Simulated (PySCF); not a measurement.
Gas-phase reaction: SiCl2 + 3 C4H6 (cyclic) ⇌ vinylsilane + 3 C3H4 (allene) + CCl2

Computed with PySCF and rigid-rotor harmonic-oscillator thermochemistry at 1 bar. † marks an energy on the PBE0/def2-TZVP geometry and frequencies; other levels use their own. MP2 and CCSD(T) freeze the core. 6-31G* has spherical d functions here. All species are closed-shell singlets. B3LYP is the form with VWN-RPA correlation. MP2 isn't extrapolated to the basis-set limit; its ΔH°(298 K) is 661.2 kJ in def2-SVP and 628.0 kJ in def2-TZVPP. CCSD(T) isn't extrapolated to the basis-set limit; its ΔH°(298 K) is 593.5 kJ in def2-SVP and 562.5 kJ in def2-TZVPP. The harmonic model lacks anharmonicity and excited electronic states, which grow with temperature; levels with a mode under 35 cm⁻¹ are left out. Internal rotation in vinylsilane is treated as a harmonic vibration of one conformer, which makes the entropy rough. Warning, large T1 diagnostic: CCl2 (CCSD(T)/def2-SVP†, CCSD(T)/def2-TZVPP†).

```
level                ΔE electronic, kJ  ΔH°(298 K), kJ  ΔS°(298 K), J/K  ΔG°(800 K), kJ
-------------------  -----------------  --------------  ---------------  --------------
B3LYP/6-31G*                       609             554              210             375
CCSD(T)/def2-SVP†                  649             593              211             413
CCSD(T)/def2-TZVPP†                618             562              211             382
HF/6-31G*                          617             558              208             379
HF/def2-TZVP†                      553             498              211             317
MP2/def2-TZVPP†                    683             628              211             448
PBE/def2-TZVP†                     597             542              211             362
LDA/def2-TZVP†                     714             659              211             478
ωB97X-V/def2-TZVP†                 651             596              211             416
```
ΔH° is lowest at HF/def2-TZVP† and highest at LDA/def2-TZVP†. No reference value is set beside these.
